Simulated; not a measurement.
Born–Oppenheimer molecular dynamics of BH₅OS (8 atoms, charge 0, multiplicity 1). It starts at the highest image of a converged band. Of that band: Neighbouring images differ by up to 1.2 eV, so the band resolves the path poorly. A vibrational analysis at the climbing image gives one clearly imaginary mode, 1768i cm⁻¹: a first-order saddle point.

Method: RHF/def2-SVP.

```yaml
ensemble: NVE (velocity Verlet)
time_step: 0.5 fs
steps_asked: 200
starting_velocities_drawn_for: 300 K
seed: 5847
```

Frames 0.5 fs apart, positions in Å, forces in eV/Å.

Velocities at 5.0 fs (Å/ps):

```
B -0.82 -2.31 3.51
O 1.54 -0.25 0.19
H 0.76 -7.72 -5.28
H -10.85 16.66 -15.79
H 5.58 5.77 -27.78
S 0.06 -0.98 0.37
H -2.00 18.40 2.85
H -11.10 26.62 -6.41
```

```xyz
8
Properties=species:S:1:pos:R:3:forces:R:3 time_fs=5.0 energy_less_start_eV=0.075 T=206
B -0.541 -0.256 -0.472 0.58 0.44 0.11
O 0.715 0.589 -0.775 0.26 1.64 0.68
H -0.413 -1.381 -0.821 -0.06 -0.30 0.01
H -1.489 0.392 -0.760 -0.68 -0.03 0.21
H 0.797 0.614 0.444 0.06 -0.07 -1.20
S -0.123 -0.102 1.621 0.40 -1.04 -0.10
H 0.537 1.491 -1.106 0.16 -1.60 0.42
H 0.675 -1.222 1.757 -0.73 0.94 -0.14
8
Properties=species:S:1:pos:R:3:forces:R:3 time_fs=5.5 energy_less_start_eV=0.049 T=239
B -0.541 -0.257 -0.471 0.30 0.47 0.08
O 0.716 0.589 -0.775 0.26 1.95 0.71
H -0.413 -1.385 -0.824 -0.08 -0.18 0.04
H -1.495 0.400 -0.767 -0.42 -0.21 0.28
H 0.800 0.617 0.428 0.11 -0.02 -1.38
S -0.123 -0.102 1.621 0.11 -0.75 -0.15
H 0.536 1.498 -1.104 0.21 -1.88 0.51
H 0.668 -1.207 1.753 -0.51 0.62 -0.10
8
Properties=species:S:1:pos:R:3:forces:R:3 time_fs=6.0 energy_less_start_eV=0.016 T=282
B -0.541 -0.258 -0.469 0.01 0.47 0.07
O 0.717 0.589 -0.774 0.31 2.04 0.80
H -0.413 -1.389 -0.826 -0.08 -0.06 0.06
H -1.502 0.408 -0.774 -0.17 -0.37 0.36
H 0.803 0.620 0.410 0.18 0.04 -1.57
S -0.123 -0.103 1.621 -0.24 -0.41 -0.21
H 0.536 1.501 -1.101 0.23 -1.93 0.52
H 0.660 -1.191 1.750 -0.23 0.22 -0.05
8
Properties=species:S:1:pos:R:3:forces:R:3 time_fs=6.5 energy_less_start_eV=-0.025 T=334
B -0.542 -0.259 -0.467 -0.27 0.44 0.09
O 0.718 0.590 -0.774 0.38 1.92 0.94
H -0.413 -1.394 -0.829 -0.09 0.07 0.09
H -1.510 0.415 -0.780 0.06 -0.52 0.42
H 0.806 0.623 0.387 0.27 0.11 -1.74
S -0.123 -0.104 1.622 -0.64 -0.02 -0.27
H 0.536 1.500 -1.097 0.20 -1.77 0.46
H 0.652 -1.175 1.746 0.08 -0.23 0.00
8
Properties=species:S:1:pos:R:3:forces:R:3 time_fs=7.0 energy_less_start_eV=-0.072 T=395
B -0.542 -0.260 -0.465 -0.53 0.37 0.15
O 0.719 0.590 -0.773 0.50 1.59 1.10
H -0.413 -1.399 -0.831 -0.09 0.20 0.11
H -1.517 0.420 -0.785 0.27 -0.65 0.47
H 0.811 0.626 0.361 0.37 0.19 -1.87
S -0.123 -0.104 1.622 -1.08 0.40 -0.33
H 0.537 1.493 -1.091 0.14 -1.39 0.32
H 0.644 -1.159 1.742 0.42 -0.71 0.06
8
Properties=species:S:1:pos:R:3:forces:R:3 time_fs=7.5 energy_less_start_eV=-0.122 T=459
B -0.543 -0.260 -0.463 -0.77 0.26 0.24
O 0.720 0.592 -0.773 0.64 1.06 1.21
H -0.414 -1.403 -0.833 -0.09 0.32 0.12
H -1.524 0.424 -0.789 0.45 -0.74 0.50
H 0.816 0.629 0.330 0.50 0.29 -1.89
S -0.123 -0.105 1.622 -1.52 0.79 -0.39
H 0.538 1.484 -1.085 0.04 -0.81 0.11
H 0.637 -1.145 1.739 0.75 -1.17 0.10
8
Properties=species:S:1:pos:R:3:forces:R:3 time_fs=8.0 energy_less_start_eV=-0.172 T=523
B -0.543 -0.261 -0.461 -0.98 0.14 0.36
O 0.721 0.593 -0.772 0.79 0.38 1.17
H -0.415 -1.406 -0.834 -0.09 0.41 0.12
H -1.530 0.427 -0.792 0.59 -0.79 0.52
H 0.822 0.634 0.294 0.65 0.39 -1.71
S -0.123 -0.105 1.622 -1.91 1.11 -0.44
H 0.539 1.473 -1.078 -0.10 -0.08 -0.16
H 0.632 -1.133 1.735 1.04 -1.56 0.14
8
Properties=species:S:1:pos:R:3:forces:R:3 time_fs=8.5 energy_less_start_eV=-0.216 T=578
B -0.544 -0.262 -0.459 -1.15 0.01 0.51
O 0.722 0.594 -0.771 0.91 -0.38 0.82
H -0.416 -1.409 -0.836 -0.08 0.49 0.12
H -1.534 0.427 -0.794 0.69 -0.81 0.52
H 0.830 0.639 0.255 0.84 0.48 -1.18
S -0.124 -0.106 1.622 -2.19 1.31 -0.49
H 0.540 1.461 -1.072 -0.26 0.72 -0.45
H 0.629 -1.126 1.732 1.23 -1.81 0.16
8
Properties=species:S:1:pos:R:3:forces:R:3 time_fs=9.0 energy_less_start_eV=-0.242 T=610
B -0.545 -0.262 -0.457 -1.26 -0.12 0.68
O 0.724 0.595 -0.770 0.93 -1.09 -0.04
H -0.417 -1.410 -0.837 -0.06 0.53 0.11
H -1.537 0.426 -0.794 0.75 -0.80 0.51
H 0.840 0.645 0.212 1.08 0.58 -0.15
S -0.124 -0.106 1.622 -2.34 1.35 -0.54
H 0.541 1.451 -1.067 -0.40 1.45 -0.73
H 0.630 -1.122 1.730 1.30 -1.90 0.17
8
Properties=species:S:1:pos:R:3:forces:R:3 time_fs=9.5 energy_less_start_eV=-0.235 T=600
B -0.546 -0.263 -0.455 -1.29 -0.23 0.86
O 0.725 0.597 -0.769 0.79 -1.61 -1.54
H -0.418 -1.410 -0.838 -0.05 0.55 0.10
H -1.538 0.422 -0.793 0.75 -0.76 0.48
H 0.852 0.653 0.169 1.40 0.68 1.48
S -0.125 -0.106 1.622 -2.33 1.22 -0.58
H 0.540 1.445 -1.064 -0.51 1.94 -0.95
H 0.633 -1.124 1.728 1.23 -1.80 0.15
8
Properties=species:S:1:pos:R:3:forces:R:3 time_fs=10.0 energy_less_start_eV=-0.193 T=547
B -0.548 -0.264 -0.453 -1.24 -0.30 1.03
O 0.727 0.598 -0.768 0.43 -1.82 -3.58
H -0.419 -1.409 -0.838 -0.03 0.53 0.08
H -1.537 0.417 -0.791 0.71 -0.69 0.44
H 0.868 0.662 0.130 1.80 0.80 3.56
S -0.126 -0.107 1.622 -2.16 0.95 -0.61
H 0.538 1.443 -1.063 -0.54 2.06 -1.04
H 0.639 -1.129 1.726 1.04 -1.53 0.12
8
Properties=species:S:1:pos:R:3:forces:R:3 time_fs=10.5 energy_less_start_eV=-0.148 T=495
B -0.550 -0.265 -0.450 -1.10 -0.34 1.20
O 0.728 0.598 -0.767 -0.10 -1.70 -5.58
H -0.421 -1.406 -0.839 -0.01 0.48 0.06
H -1.534 0.410 -0.788 0.62 -0.59 0.40
H 0.888 0.674 0.099 2.21 0.93 5.47
S -0.127 -0.107 1.622 -1.88 0.56 -0.63
H 0.535 1.446 -1.064 -0.49 1.79 -0.99
H 0.648 -1.138 1.724 0.75 -1.14 0.08
```

Of the whole run (100 fs, mean temperature of the second half 1120 K): The conserved energy stayed within 1.5 meV per atom of its start (net change -0.73 meV per atom), so the integration is sound. The system heated up, since it started high on the potential surface and ran downhill. A run of 0.1 ps of so small a system gives no equilibrium averages. The orbitals stay closed-shell, which can raise the energy where a bond breaks towards radicals; this wasn't checked here.

Run time: 8 min on 1 CPU thread of a shared host.
